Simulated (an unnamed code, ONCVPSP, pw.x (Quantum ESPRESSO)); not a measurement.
**What a changed setting does to a pw.x run (fcc Cm)**

Potential: optimised norm-conserving Vanderbilt (ONCV), ONCVPSP 4.0.1, PBE; core [Xe] 4f14 5d10, reference 5f7 6s2 6p6 6d1 7s2; waves: 6s+7s: rc 2.30 bohr, ncon 3, nbas 6, qcut 5.1 1/bohr, 2 projectors; 6p: rc 2.45 bohr, ncon 3, nbas 6, qcut 5.2 1/bohr, 2 projectors, debl 2.2 Ha; 6d: rc 3.55 bohr, ncon 4, nbas 8, qcut 4 1/bohr, 2 projectors, debl 1.1 Ha; 5f: rc 1.70 bohr, ncon 4, nbas 9, qcut 10.9 1/bohr, 2 projectors, debl 1.6 Ha; local part: polynomial inside 1.60 bohr (lpopt 1, dvloc0 4 Ha); core correction: Teter function, fcfact 5.25, rcfact 1.55.

The reference run (k-mesh 12³, cutoffs 115/460 Ry, Fermi–Dirac 0.01 Ry, mixing_beta 0.4, conv_thr 1e-9, no spin) gives -12.06 GPa at 29.973 Å³/atom, where all-electron LAPW gives -11.93 GPa. This run, with its own iteration cap, changes degauss to 0, a wrong or extreme entry chosen on purpose.

```
&control
  calculation='scf', prefix='x', pseudo_dir='./', outdir='./tmp', tstress=.true., disk_io='none'
/
&system
  ibrav=0, nat=1, ntyp=1, ecutwfc=115, ecutrho=460, nbnd=17,
  occupations='smearing', smearing='fd', degauss=0
/
&electrons
  conv_thr=1e-09, mixing_beta=0.4, electron_maxstep=70
/
ATOMIC_SPECIES
Cm 1.0 Cm.UPF
CELL_PARAMETERS angstrom
  0.00000000 2.46547199 2.46547199
  2.46547199 0.00000000 2.46547199
  2.46547199 2.46547199 0.00000000
ATOMIC_POSITIONS crystal
Cm 0.0000 0.0000 0.0000
K_POINTS automatic
12 12 12 0 0 0
```

```bash
pw.x < Cm.scf.in > Cm.scf.out
```

Q: How does the run end?

A: It stops with "set_occupations: smearing requires a value for gaussian broadening (degauss)".

```
Error in routine  set_occupations (1):
      smearing requires a value for gaussian broadening (degauss)
```

The run took about 0.5 s on one core of a shared host (AMD EPYC 9R45 96-Core Processor, 96 threads, 376 GiB, load 31).

The version of Quantum ESPRESSO was 7.5.
